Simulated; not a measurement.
Isomers of C$_{2}$H$_{3}$NO, relaxed with PBE0-D4/def2-TZVP; electronic energies, one conformer each and not always the lowest. Functionals use def2-TZVPP; CBS adds triple-zeta CCSD(T) − MP2 to the MP2 limit of def2-TZVPP and def2-QZVPP.

(1) Order them by energy at frozen-core CCSD(T)/CBS, lowest first. (An estimate is asked.)
A. `C1=NCO1`
B. `COC#N`
C. `C=CN=O`
D. `OC1=CN1`
E. `OC1=NC1`
F. `C=NC=O`
G. `NC=C=O`
H. `N=C1CO1`

(2) How do B2PLYP, B3LYP, B3LYP-D4, r2SCAN-D4 place them (kcal/mol, against `C=NC=O`)? (Best estimate.)

Results:

(1) F (0.0 kcal/mol), B (6.6 kcal/mol), G (8.4 kcal/mol), A (16.0 kcal/mol), H (20.7 kcal/mol), E (23.6 kcal/mol), C (46.4 kcal/mol), D (61.7 kcal/mol).

(2) The calculation gave: 
| isomer | B2PLYP | B3LYP | B3LYP-D4 | r2SCAN-D4 |
| --- | --- | --- | --- | --- |
| `COC#N` | 6.3 | 8.1 | 8.4 | 8.5 |
| `N=C1CO1` | 21.6 | 21.9 | 22.0 | 17.6 |
| `OC1=CN1` | 64.6 | 64.8 | 64.9 | 61.6 |
| `C1=NCO1` | 18.8 | 20.4 | 20.4 | 16.5 |
| `NC=C=O` | 7.6 | 7.3 | 7.5 | 6.1 |
| `C=CN=O` | 47.7 | 46.8 | 46.9 | 46.8 |
| `OC1=NC1` | 25.2 | 26.2 | 26.4 | 22.7 |

B3LYP here is the variant with VWN-RPA as its local correlation; programs differ in this.

Wall times of runs on species here (7 atoms): PBE0-D4/def2-TZVPP single point (8 runs), 0.85 to 3 s each; PBE0-D4/def2-TZVP vibrational analysis (8 runs), 28 s to 1.8 min each. They ran on 2 to 4 threads of various Arm Neoverse and Intel Xeon processors. The hosts were shared, and the program was a development build.
